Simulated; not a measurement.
Cost and result for the atomization energy of `N#COCF` (7 atoms, 6 bonds).

```xyz
7

N     0.083   -0.320   -2.487
C    -0.271   -0.402   -1.392
O    -0.683   -0.508   -0.181
C     0.115    0.201    0.780
F    -0.453   -0.044    1.964
H     0.075    1.270    0.556
H     1.133   -0.197    0.760
```

Total charge 0; spin multiplicity 1. The structure was optimised at the PBE0-D4/def2-TZVP level. It is one conformer, not always the lowest. Program: an electronic-structure code. Hardware: A = 2 threads of an AMD EPYC 7R13 on a shared host; B = 2 threads of an AMD EPYC 7R13 on a shared host and a share of an NVIDIA H100 80 GB. Times are those of one run each, without the atoms' runs, and a repeat can differ threefold. Electronic energies, without spin–orbit coupling; frozen cores. CCSD(T)/CBS extrapolates def2-TZVPP and def2-QZVPP, and its time is that of the two runs behind it. T1 = 0.014. B3LYP takes the VWN-RPA correlation (the form of Gaussian; ORCA's B3LYP/G).

CCSD(T)/CBS is a level of theory with its own doubt, some kJ/mol a heavy atom from the limit and from the frozen cores, so smaller differences don't rank the functionals.

```tsv
level	functions	wall time
PBE-D4/def2-TZVPP (with forces) [A]	183	1.6 s
PBE0-D4/def2-TZVPP [A]	183	1.7 s
CCSD(T)/def2-TZVPP [B]	183	2.3 s
B3LYP-D4/def2-TZVPP (with forces) [A]	183	2.5 s
r2SCAN-D4/def2-TZVPP (with forces) [A]	183	2.7 s
B2PLYP/def2-TZVPP [A]	183	4.2 s
ωB97X-V/def2-TZVPP [A]	183	4.5 s
ωB97M-V/def2-TZVPP (with forces) [A]	183	6.5 s
CCSD(T)/def2-QZVPP [B]	345	8 s
CCSD(T)/CBS(def2)	–	10 s
```

(1) What atomization energy does each give, and how far from CCSD(T)/CBS? (Estimate.)

Results:

(1) Computed: 
```tsv
level	atomization (kJ/mol)	difference from CCSD(T)/CBS	per bond
PBE-D4/def2-TZVPP (with forces) [A]	3101.8	169.5	28.2
PBE0-D4/def2-TZVPP [A]	2963.2	30.9	5.2
CCSD(T)/def2-TZVPP [B]	2841.9	-90.4	-15.1
B3LYP-D4/def2-TZVPP (with forces) [A]	2946.0	13.7	2.3
r2SCAN-D4/def2-TZVPP (with forces) [A]	2947.6	15.3	2.6
B2PLYP/def2-TZVPP [A]	2925.8	-6.5	-1.1
ωB97X-V/def2-TZVPP [A]	2951.4	19.1	3.2
ωB97M-V/def2-TZVPP (with forces) [A]	2956.1	23.8	4.0
CCSD(T)/def2-QZVPP [B]	2895.4	-36.9	-6.1
CCSD(T)/CBS(def2)	2932.3	0.0	0.0
```

The D4 term adds +15.4 kJ/mol with B3LYP and +8.0 kJ/mol with PBE0; it sums over pairs of atoms, weighted by their polarisabilities, and B3LYP, whose exchange is more repulsive, gets the larger term. In def2-TZVPP, CCSD(T) changes the Hartree–Fock value by +954.0 kJ/mol (the triples alone add +75.3 kJ/mol) and MP2 changes it by +1080.6 kJ/mol; breaking electron pairs costs correlation energy, which Hartree–Fock lacks. From PBE to PBE0 (25 % exact exchange), in def2-TZVPP and without D4, the atomization energy moves by −136.9 kJ/mol: exact exchange takes away binding that semilocal exchange gives to molecules.
